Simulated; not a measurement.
Rock-salt CaTe was calculated with HSE06 (plane waves, PAW).

Numerical settings: plane-wave cutoff 460 eV, 8×8×8 k mesh, Fermi–Dirac smearing 0.01 eV, scalar-relativistic PAW data made under PBE.

The cell is scaled about its equilibrium volume:

| V (Å³/atom) | P (GPa) | direct gap at Γ (eV) | smallest gap on the k mesh (eV) |
|---|---|---|---|
| 30.776 | 2.31 | 3.948 | 2.163 |
| 31.298 | 1.52 | 3.970 | 2.219 |
| 32.395 | 0.06 | 3.910 | 2.325 |
| 33.205 | -0.87 | 3.775 | 2.396 |
| 34.015 | -1.69 | 3.647 | 2.461 |

The fundamental gap (2.33 eV at the equilibrium volume, on the SCF mesh) lies elsewhere than Γ–Γ.

Spin–orbit coupling is not included; with these elements it can move the gap by several tenths of an eV or more.
